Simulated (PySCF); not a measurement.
C5H5O (charge +1).
Numbering: `[cH:1]1[cH:2][cH:3][o+:4][cH:5][cH:6]1` (hydrogens: H7 on C1; H8 on C2; H9 on C3; H10 on C5; H11 on C6)
Bond orders are those of one Lewis drawing.

Method: PBE0/6-31+G* geometry optimisation, gas phase in PySCF; density fitting, grid level 1; the optimiser is geomeTRIC in internal coordinates, started from a GFN2-xTB structure.

Step 0: E = -7297.0433 eV
```
atom  x, y, z in Å  |  force x, y, z in eV/Å
C1     -0.3156    1.1637   -0.2920    0.062  -0.183   0.014
C2     -1.2216    0.1052   -0.2260    0.294  -0.209   0.013
C3     -0.7162   -1.1759   -0.1391   -1.220   0.346  -0.025
O4      0.5705   -1.4095   -0.1169    0.197  -0.563   0.040
C5      1.4413   -0.4356   -0.1761    0.748   1.018  -0.062
C6      1.0509    0.8849   -0.2659   -0.105  -0.348   0.019
H7     -0.6666    2.1831   -0.3620   -0.077   0.224  -0.014
H8     -2.2876    0.2710   -0.2412   -0.225  -0.071   0.001
H9     -1.3299   -2.0680   -0.0835    0.147  -0.115   0.008
H10     2.4747   -0.7623   -0.1480   -0.043  -0.182   0.010
H11     1.7895    1.6699   -0.3140    0.222   0.084  -0.004
```

Step 1: E = -7297.0694 eV
```
atom  x, y, z in Å  |  force x, y, z in eV/Å
C1     -0.3155    1.1632   -0.2934   -0.013   0.036   0.022
C2     -1.2297    0.1077   -0.2286   -0.128   0.027   0.041
C3     -0.7396   -1.1700   -0.1341    0.250  -0.089  -0.097
O4      0.5673   -1.4000   -0.1169   -0.024   0.063   0.061
C5      1.4563   -0.4166   -0.1726   -0.144  -0.220  -0.088
C6      1.0555    0.8918   -0.2682    0.087   0.101   0.040
H7     -0.6689    2.1899   -0.3572    0.011  -0.032  -0.025
H8     -2.3038    0.2655   -0.2449    0.034   0.027   0.000
H9     -1.3112   -2.0896   -0.0832   -0.065   0.026   0.024
H10     2.4733   -0.7910   -0.1497    0.036   0.060   0.022
H11     1.8055    1.6755   -0.3159   -0.044   0.000   0.000
```

Step 2: E = -7297.0712 eV
```
atom  x, y, z in Å  |  force x, y, z in eV/Å
C1     -0.3146    1.1608   -0.2920   -0.026   0.074  -0.004
C2     -1.2312    0.1071   -0.2271    0.064  -0.028   0.005
C3     -0.7358   -1.1709   -0.1399    0.003  -0.072   0.015
O4      0.5688   -1.4045   -0.1166   -0.042   0.114  -0.025
C5      1.4536   -0.4197   -0.1779    0.046  -0.057   0.014
C6      1.0572    0.8923   -0.2667   -0.034  -0.063   0.008
H7     -0.6677    2.1863   -0.3617   -0.002   0.006   0.001
H8     -2.3040    0.2682   -0.2416    0.007   0.001  -0.005
H9     -1.3152   -2.0856   -0.0809   -0.019   0.009  -0.003
H10     2.4740   -0.7853   -0.1472    0.010   0.019  -0.003
H11     1.8041    1.6779   -0.3131   -0.006  -0.003  -0.004
```

**Question.** Estimate the geometry and energy of step 3. (The exact step hangs on the optimiser's Hessian estimate; all steps are aligned on step 2, rigid shifts and turns removed.)

**Answer.** E = -7297.0708 eV, largest force 0.151 eV/Å
```
atom  x, y, z in Å  |  force x, y, z in eV/Å
C1     -0.3166    1.1663   -0.2914    0.049  -0.143   0.000
C2     -1.2261    0.1066   -0.2258   -0.076   0.018  -0.015
C3     -0.7350   -1.1739   -0.1413    0.019   0.062   0.038
O4      0.5691   -1.4053   -0.1174    0.008  -0.026  -0.031
C5      1.4550   -0.4226   -0.1792   -0.056   0.041   0.038
C6      1.0534    0.8886   -0.2653    0.052   0.062  -0.017
H7     -0.6695    2.1914   -0.3640    0.000   0.002   0.013
H8     -2.2984    0.2678   -0.2411   -0.023  -0.012  -0.002
H9     -1.3204   -2.0848   -0.0802    0.017   0.001  -0.012
H10     2.4779   -0.7816   -0.1464   -0.014  -0.010  -0.011
H11     1.7997    1.6739   -0.3126    0.025   0.005  -0.001
```

The energy changes by +0.0004 eV. The first-order estimate −F·Δx gives -0.0018 eV and the mean of the old and new forces, exact on a quadratic surface, +0.0004 eV. The step makes an angle of 58° with the force vector and moves no atom by more than 0.006 Å.

What follows is the cost of the whole optimisation. On Arm Neoverse V1, one thread, no GPU, shared host with 32 logical CPUs at a one-minute load of 16, this took 20 s of wall time and 0.51 GiB of memory at its peak.
